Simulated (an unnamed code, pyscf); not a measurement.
H₂S (SMILES S) + SiH₄ (SMILES [SiH4]) → H₂S (SMILES S) + SiH₄ (SMILES [SiH4]), a four-centre exchange on the singlet surface: H–S, H–Si broken, H–S, H–Si formed. PySCF, gas phase, ωB97X-D3(BJ)/def2-SVP geometries. Wave-function energies: unnamed code, frozen core, RHF or UHF references. In kcal/mol, from the separated reactants.

Cost: rough CPU time of the saddle's run relative to CCSD(T)/cc-pV(D+d)Z, from one job on a shared machine, with the HF step and its search for lower states.

```
level                   barrier  reaction energy  cost
----------------------  -------  ---------------  ----
PBE0-D3(BJ)/def2-TZVP     64.95             0.00     –
B3LYP-D3(BJ)/def2-TZVP    67.62             0.00     –
CCSD(T)/cc-pV(D+d)Z       79.48             0.00     1
CCSDT(Q)/cc-pV(D+d)Z        ___             0.00    98
CCSD(T)/cc-pV(T+d)Z       75.70             0.00     8
CCSD(T)/cc-pV(Q+d)Z         ___             0.00     –
```

Problem. Fill in the missing entries.

Solution. 
- CCSDT(Q)/cc-pV(D+d)Z, barrier: 78.75
- CCSD(T)/cc-pV(Q+d)Z, barrier: 74.53

In cc-pV(D+d)Z, going from CCSD(T) to CCSDT(Q) shifts the barrier by -0.73 and the reaction energy by 0.00 kcal/mol. With HF in the quadruple-zeta basis and the correlation energy extrapolated as X⁻³ from X = 3, 4, CCSD(T) gives 73.74 and 0.00; adding the double-zeta shift gives ΔE‡ = 73.01 and ΔE = 0.00 kcal/mol, without core correlation, relativity or geometry relaxation at these levels. The same reactants have a lower exit, to H₃Si–SH + H₂ (barrier +49.94 kcal/mol at ωB97M-D3(BJ), against +74.29 kcal/mol here). One saddle was located; it need not be the lowest between these sides.
